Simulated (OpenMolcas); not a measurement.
**SiH3 (silyl radical) at 3 levels**

Wanted: a comparison of 3 runs (UM06-2X/3-21G, UPBE0/3-21G, USVWN5/3-21G) of SiH3 (silyl radical). 

The results are computed with OpenMolcas 26.06.

## (1) The structure to begin with

SiH3: 4 atoms, total charge 0, spin state doublet. SMILES: `[SiH3]`. The Si1–H4 distance was set to 2.601 Å, away from the relaxed value. At this shape a bond of the SMILES string is far longer than usual.

Bond lengths: Si1–H2 1.486 Å, Si1–H3 1.486 Å. Angles: H2–Si1–H3 111.2°.

## (2) The energy at UM06-2X/3-21G (run 1)

test.inp

```
&GATEWAY
 BASLIB=$CurrDir
 BASISSET
 Si.3-21G....
 Si1 0.985798 -0.619525 0.477954 angstrom
 End of Basis
 BASISSET
 H.3-21G....
 H2 1.251168 0.072675 1.765884 angstrom
 H3 0.467978 -1.994275 0.702114 angstrom
 H4 -0.628890 0.763250 -1.019990 angstrom
 End of Basis

&SEWARD
 GRIDINPUT
 Grid=UltraFine
 End of Grid

&SCF
 UHF
 SPIN=2
 KSDFT=M062X
 THRESHOLDS=1e-10 1e-07 1e-07 1e-05
 PRORBITALS=1 1
```

The basis set 3-21G is read from a file made from the Basis Set Exchange's data (not shown).

On the command line:

```sh
$ export MOLCAS_MEM=1860
$ pymolcas test.inp > test.log
```

The program printed:

```text
--- Start Module: gateway ---
[...]
--- Stop Module: gateway /rc=_RC_ALL_IS_WELL_ ---
--- Start Module: seward ---
[...]
      Basis functions           19
--- Stop Module: seward /rc=_RC_ALL_IS_WELL_ ---
--- Start Module: scf ---
[...]
       Convergence after  28 Iterations
[...]
::    Total KS-DFT energy                            -289.5280826284
[...]
      Total spin, S                                     0.5929634391
[...]
      Total electronic charge=   17.000000
      Total            charge=   -0.000000
[...]
      Dipole Moment (debye):
      Origin of the operator (angstrom)=    0.9251   -0.5968    0.4784
                   X=  3.4751E-01               Y= -6.2982E-01               Z=  9.6790E-01           Total=  1.2059E+00
      Quadrupole Moment (debye*angstrom):
[...]
--- Stop Module: scf /rc=_RC_ALL_IS_WELL_ ---
[...]
```

Wall time 14 s (1 thread of Arm Neoverse V1, shared host); peak memory 0.37 GiB.

## (3) A single-point energy at UPBE0/3-21G (run 2)

test.inp

```
&GATEWAY
 BasLib = $CurrDir
 BasisSet
 Si.3-21G....
 Si1 0.985798 -0.619525 0.477954 angstrom
 End of Basis
 BasisSet
 H.3-21G....
 H2 1.251168 0.072675 1.765884 angstrom
 H3 0.467978 -1.994275 0.702114 angstrom
 H4 -0.628890 0.763250 -1.019990 angstrom
 End of Basis

&SEWARD
 GridInput
 Grid=UltraFine
 End of Grid

&SCF
 UHF
 Spin = 2
 KSDFT = PBE0
 Thresholds = 1e-10 1e-07 1e-07 1e-05
 PrOrbitals = 1 1
```

The basis set 3-21G is read from a file made from the Basis Set Exchange's data (not shown).

On the command line:

```sh
$ export MOLCAS_MEM=1860
$ pymolcas test.inp > test.log
```

The program printed:

```text
--- Start Module: gateway ---
[...]
--- Stop Module: gateway /rc=_RC_ALL_IS_WELL_ ---
--- Start Module: seward ---
[...]
      Basis functions           19
--- Stop Module: seward /rc=_RC_ALL_IS_WELL_ ---
--- Start Module: scf ---
[...]
       Convergence after  20 Iterations
[...]
::    Total KS-DFT energy                            -289.4494095865
[...]
      Total spin, S                                     0.5882932696
[...]
      Total electronic charge=   17.000000
      Total            charge=   -0.000000
[...]
      Dipole Moment (debye):
      Origin of the operator (angstrom)=    0.9251   -0.5968    0.4784
                   X=  3.2689E-01               Y= -6.1883E-01               Z=  9.6172E-01           Total=  1.1894E+00
      Quadrupole Moment (debye*angstrom):
[...]
--- Stop Module: scf /rc=_RC_ALL_IS_WELL_ ---
[...]
```

Run time: 7.5 s. Hardware: 1 thread of Arm Neoverse V1, shared host; peak memory 0.37 GiB.

## (4) A single-point energy at USVWN5/3-21G (run 3)

test.input

```
&GATEWAY
  BASLIB = $CurrDir
  BASISSET
  Si.3-21G....
  Si1 0.985798 -0.619525 0.477954 angstrom
  End of Basis
  BASISSET
  H.3-21G....
  H2 1.251168 0.072675 1.765884 angstrom
  H3 0.467978 -1.994275 0.702114 angstrom
  H4 -0.628890 0.763250 -1.019990 angstrom
  End of Basis

&SEWARD
  GRIDINPUT
  Grid=UltraFine
  End of Grid

&SCF
  UHF
  SPIN = 2
  KSDFT = SVWN5
  THRESHOLDS = 1e-10 1e-07 1e-07 1e-05
  PRORBITALS = 1 1
```

The basis set 3-21G is read from a file made from the Basis Set Exchange's data (not shown).

On the command line:

```sh
$ export MOLCAS_MEM=1860
$ pymolcas test.input > test.log
```

The program printed:

```text
--- Start Module: gateway ---
[...]
--- Stop Module: gateway /rc=_RC_ALL_IS_WELL_ ---
--- Start Module: seward ---
[...]
      Basis functions           19
--- Stop Module: seward /rc=_RC_ALL_IS_WELL_ ---
--- Start Module: scf ---
[...]
       Convergence after  15 Iterations
[...]
::    Total KS-DFT energy                            -288.3843856772
[...]
      Total spin, S                                     0.5021535219
[...]
      Total electronic charge=   17.000000
      Total            charge=   -0.000000
[...]
      Dipole Moment (debye):
      Origin of the operator (angstrom)=    0.9251   -0.5968    0.4784
                   X=  3.3255E-01               Y= -6.0339E-01               Z=  9.2756E-01           Total=  1.1554E+00
      Quadrupole Moment (debye*angstrom):
[...]
--- Stop Module: scf /rc=_RC_ALL_IS_WELL_ ---
[...]
```

It took 4.8 s on 1 thread of Arm Neoverse V1, shared host; peak memory 0.37 GiB.

## (5) Overview of the runs

```csv
run,level,energy (Eh),dipole moment (D),HOMO energy (eV),LUMO energy (eV),wall time
1,UM06-2X/3-21G,-289.528083,1.21,-7.31,-2.41,14 s
2,UPBE0/3-21G,-289.449410,1.19,-6.59,-3.08,7.5 s
3,USVWN5/3-21G,-288.384386,1.16,-5.42,-4.31,4.8 s
```

## (6) Summary of results

| quantity | value |
| --- | --- |
| run 3: total energy | -288.38439 Eh |
| run 3: dipole moment | 1.16 D |
| run 3: HOMO energy (highest over α and β) | -5.42 eV |
| run 3: LUMO energy (lowest over α and β) | -4.31 eV |
| run 3: ⟨S²⟩ | 0.754 |

The dipole moment (its size) runs from 1.16 D (USVWN5/3-21G) to 1.21 D (UM06-2X/3-21G). Totals of different functionals can't be ranked against each other. Spin contamination of the reference: run 1 ⟨S²⟩ = 0.94, run 2 ⟨S²⟩ = 0.93. All runs together took 26 s, the longest 14 s.
